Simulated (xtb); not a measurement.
C2H5O2, doublet, geometry from GFN2-xTB of the parent state (a state made from the parent by changing its charge; the spin is typed, not shown lowest); GFN1-xTB (xtb).

The xtb input:
```
$ xtb mol.xyz --gfn 1 --chrg 0 --uhf 1 --json

# file mol.xyz
9

C     -1.03042963    -0.20472600    -0.02112033
O     -0.73312942    -1.29679953    -0.24874157
O      0.04062159     0.83539826     0.07348090
H     -1.98763608     0.30559936     0.10443989
C      1.42550223     0.37698170     0.08288634
H      2.05413765     1.22422046    -0.18596967
H      1.70287093    -0.01912909     1.05973032
H      1.52164729    -0.40426881    -0.67126979
H     -0.12139264     1.55125391     0.72455841
```

The log (banner, timings and long lists left out):

```
   ID    Z sym.   atoms
    1    6 C      1, 5
    2    8 O      2, 3
    3    1 H      4, 6-9

           -------------------------------------------------
          |                Calculation Setup                |
           -------------------------------------------------

           -------------------------------------------------
          |                 G F N 1 - x T B                 |
           -------------------------------------------------

          ...................................................
          :                      SETUP                      :
          :.................................................:
          :  # basis functions                  26          :
          :  # atomic orbitals                  26          :
          :  # shells                           18          :
          :  # electrons                        25          :
          :  # halogen bonds                     0          :
          :  max. iterations                   250          :
          :  Hamiltonian                  GFN1-xTB          :
          :  restarted?                      false          :
          :  GBSA solvation                  false          :
          :  PC potential                    false          :
          :  electronic temp.          300.0000000     K    :
          :  accuracy                    1.0000000          :
          :  -> integral cutoff          0.2500000E+02      :
          :  -> integral neglect         0.1000000E-07      :
          :  -> SCF convergence          0.1000000E-05 Eh   :
          :  -> wf. convergence          0.2000000E-04 e    :
          :  Broyden damping             0.4000000          :
          :  net charge                          0          :
          :  unpaired electrons                  1          :
          ...................................................

 iter      E             dE          RMSdq      gap      omega  full diag
   1    -16.2326877 -0.162327E+02  0.741E+00    1.56       0.0  T
   2    -16.2843704 -0.516827E-01  0.435E+00    0.81       1.0  T
   3    -16.2130106  0.713598E-01  0.186E+00    0.16       1.0  T
   4    -16.2784257 -0.654151E-01  0.122E+00    1.49       1.0  T
   5    -16.2820382 -0.361255E-02  0.671E-01    1.24       1.0  T
   6    -16.2846686 -0.263036E-02  0.436E-01    0.89       1.0  T
   7    -16.2852282 -0.559608E-03  0.366E-01    0.81       1.0  T
   8    -16.2866991 -0.147087E-02  0.640E-02    0.46       1.0  T
   9    -16.2867486 -0.494835E-04  0.176E-02    0.40       1.9  T
  10    -16.2867156  0.329825E-04  0.512E-02    0.45       1.0  T
  11    -16.2867471 -0.314905E-04  0.202E-02    0.40       1.7  T
  12    -16.2867528 -0.577284E-05  0.398E-03    0.41       8.4  T
  13    -16.2867531 -0.208822E-06  0.148E-03    0.41      22.5  T
  14    -16.2867531 -0.314999E-07  0.191E-04    0.41     174.2  T
  15    -16.2867531 -0.550770E-09  0.954E-06    0.41    3492.6  T

   *** convergence criteria satisfied after 15 iterations ***

         :::::::::::::::::::::::::::::::::::::::::::::::::::::
         ::                     SUMMARY                     ::
         :::::::::::::::::::::::::::::::::::::::::::::::::::::
         :: total energy             -16.137886092854 Eh    ::
         :: gradient norm              0.284930199226 Eh/a0 ::
         :: HOMO-LUMO gap              0.412679919252 eV    ::
         ::.................................................::
         :: SCC energy               -16.286753083833 Eh    ::
         :: -> electrostatic           0.092803139395 Eh    ::
         :: repulsion energy           0.150898968022 Eh    ::
         :: dispersion energy         -0.002031977043 Eh    ::
         :: halogen bond corr.         0.000000000000 Eh    ::
         :: add. restraining           0.000000000000 Eh    ::
         :: total charge              -0.000000000006 e     ::
         :::::::::::::::::::::::::::::::::::::::::::::::::::::

[...]
      -------------------------------------------------------------
         1        2.0000           -0.8669442             -23.5908
         2        2.0000           -0.7348308             -19.9958
         3        2.0000           -0.7268901             -19.7797
         4        2.0000           -0.6986710             -19.0118
         5        2.0000           -0.6523160             -17.7504
         6        2.0000           -0.6330641             -17.2266
         7        2.0000           -0.5716315             -15.5549
         8        2.0000           -0.5488779             -14.9357
         9        2.0000           -0.5430490             -14.7771
        10        2.0000           -0.5018310             -13.6555
        11        2.0000           -0.4981408             -13.5551
        12        2.0000           -0.4229158             -11.5081
        13        0.9997           -0.1891011              -5.1457 (HOMO)
        14        0.0003           -0.1739354              -4.7330 (LUMO)
        15        0.0000           -0.1690470              -4.6000
        16                         -0.1080123              -2.9392
        17                         -0.0846882              -2.3045
        18                         -0.0745023              -2.0273
        19                         -0.0173909              -0.4732
        20                          0.0530903               1.4447
        21                          0.2136362               5.8133
        22                          0.2403413               6.5400
        23                          0.2909354               7.9168
        24                          0.3363585               9.1528
       ...                                ...                  ...
        26                          1.0001205              27.2147
      -------------------------------------------------------------
                  HL-Gap            0.0151657 Eh            0.4127 eV
             Fermi-level           -0.2437648 Eh           -6.6332 eV

  Mulliken/CM5 charges         n(s)   n(p)   n(d)
     1C     0.32402  0.33092   0.895  2.781  0.000
     2O    -0.59947 -0.65912   1.700  4.899  0.000
     3O    -0.36671 -0.60425   1.676  4.691  0.000
     4H    -0.02795  0.04063   1.028  0.000  0.000
     5C     0.16845  0.04087   0.988  2.844  0.000
     6H     0.02970  0.08876   0.970  0.000  0.000
     7H     0.04459  0.10344   0.955  0.000  0.000
     8H     0.08535  0.14894   0.915  0.000  0.000
     9H     0.34202  0.50981   0.658  0.000  0.000

Wiberg/Mayer (AO) data.
largest (>0.10) Wiberg bond orders for each atom

 ---------------------------------------------------------------------------
     #   Z sym  total        # sym  WBO       # sym  WBO       # sym  WBO
 ---------------------------------------------------------------------------
     1   6 C    3.313 --     2 O    1.673     4 H    0.939     3 O    0.583
     2   8 O    1.857 --     1 C    1.673
     3   8 O    2.358 --     5 C    0.861     9 H    0.823     1 C    0.583
     4   1 H    1.005 --     1 C    0.939
     5   6 C    3.842 --     6 H    0.988     7 H    0.982     8 H    0.976
                             3 O    0.861
     6   1 H    1.029 --     5 C    0.988
     7   1 H    1.013 --     5 C    0.982
     8   1 H    1.017 --     5 C    0.976
     9   1 H    0.956 --     3 O    0.823
 ---------------------------------------------------------------------------

Topologies differ in total number of bonds
Writing topology from bond orders to xtbtopo.mol

 dipole moment from electron density (au)
     X       Y       Z
   1.1471   2.4799   0.9048  total (Debye):    7.316

           -------------------------------------------------
          | TOTAL ENERGY              -16.137886092854 Eh   |
          | GRADIENT NORM               0.284930199226 Eh/α |
          | HOMO-LUMO GAP               0.412679919252 eV   |
           -------------------------------------------------

normal termination of xtb
```
